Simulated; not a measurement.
`N#CC=C=O` + H₂S → `O=C=CS` + `C#N`  (substitution at a C–C bond)

Gas-phase electronic energies from the program, PBE0-D4/def2-TZVP geometries. CCSD(T)/CBS adds triple-zeta CCSD(T) − MP2 to the extrapolated MP2 energy (def2 sets, frozen cores). This one scheme is used for every species. DFT in def2-TZVPP. One conformer a species, not always the lowest.

```tsv
level	ΔE (eV)
r2SCAN-D4	0.48
HF/def2-QZVPP	0.44
```

Task: What does CCSD(T)/CBS give? (An estimate is asked.)

Result: the program gave: +0.37 eV. The listed levels differ from it by 0.11, 0.07 eV.

Largest T1 diagnostic among the species: 0.017.

Leaving LDA and LC-ωPBE aside and taking each functional with its dispersion term where it has one, the values, not all of them listed here, spread over 0.11 eV, from ωB97M-V to B97M-V. LDA lies +0.05 eV from PBE without D4. At CCSD(T), def2-SVP lies +0.12 eV from the extrapolated value and def2-TZVPP +0.03 eV.

CCSD(T)/CBS has its own doubt, a few kJ/mol and more with outer-core shells, so smaller differences from it don't rank the levels.

Wall-clock times of runs on species here (3 to 6 atoms): PBE0-D4/def2-TZVPP single point (4 runs), 0.25 to 1.6 s each; PBE0-D4/def2-TZVP vibrational analysis (4 runs), 2.9 to 46 s each. They ran on 2 to 4 threads of Arm Neoverse V1 or Arm Neoverse V2 (where recorded). Some hosts were shared, and the program was a development build.
